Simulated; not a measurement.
in.yaml

```yaml
crystal:
  periodic: [false, false, false]
  atoms:
    - {symbol: O, position_ang: [0.000000, 0.000000, 0.357464]}
    - {symbol: Mg, position_ang: [0.000000, 0.000000, -1.953704]}
    - {symbol: H, position_ang: [0.000000, 0.000000, 1.596239]}
basis:
  gaussian: {orbitals: 6-31G}
magnetization: {spin_polarized: true, initial_magnetization: 1}
correlation: {method: ccsdt, electrons: valence}
```

```sh
$ dft run in.yaml --threads 1 --pin off --events-out ev --progress --plain --max-ram 2393MiB
```

Output:

```
433 factors; integrals over basis functions are off by at most 1.8e-7 eV
mean field evaluation 1: about -7476.5560 eV, gradient 3.1e1 eV
mean field evaluation 2: about -7476.5610 eV, gradient 3.1e1 eV
mean field evaluation 4: about -7481.0962 eV, gradient 2.5e0 eV
mean field evaluation 8: about -7481.2272 eV, gradient 1.0e-2 eV
mean field evaluation 16: about -7481.0724 eV, gradient 2.5e0 eV
mean field evaluation 32: about -7480.1585 eV, gradient 4.4e0 eV
mean field evaluation 64: about -7480.7823 eV, gradient 1.7e-1 eV
mean field evaluation 96: about -7480.7754 eV, gradient 2.4e-5 eV
mean field evaluation 128: about -7478.0088 eV, gradient 5.1e-1 eV
mean field evaluation 160: about -7480.8140 eV, gradient 2.1e0 eV
...
cycle  14  -4.43373448 eV  change    3.9e-5 eV  update   2.6e-4
cycle  15  -4.43371426 eV  change    2.0e-5 eV  update   7.7e-5
cycle  16  -4.43372448 eV  change   -1.0e-5 eV  update   4.7e-5
cycle  17  -4.43373472 eV  change   -1.0e-5 eV  update   2.2e-5
cycle  18  -4.43374059 eV  change   -5.9e-6 eV  update   2.1e-5
cycle  19  -4.43374256 eV  change   -2.0e-6 eV  update   1.2e-5
cycle  20  -4.43373880 eV  change    3.8e-6 eV  update   3.1e-6
cycle  21  -4.43373770 eV  change    1.1e-6 eV  update   2.3e-6
cycle  22  -4.43373609 eV  change    1.6e-6 eV  update   2.5e-6
cycle  23  -4.43373437 eV  change    1.7e-6 eV  update   1.0e-6
Total energy: -7485.66089169 eV, -275.0929638064 hartree
```

Ran on 1 thread of Arm Neoverse V1, shared host: 7.5 s wall, 0.15 GiB peak host memory.
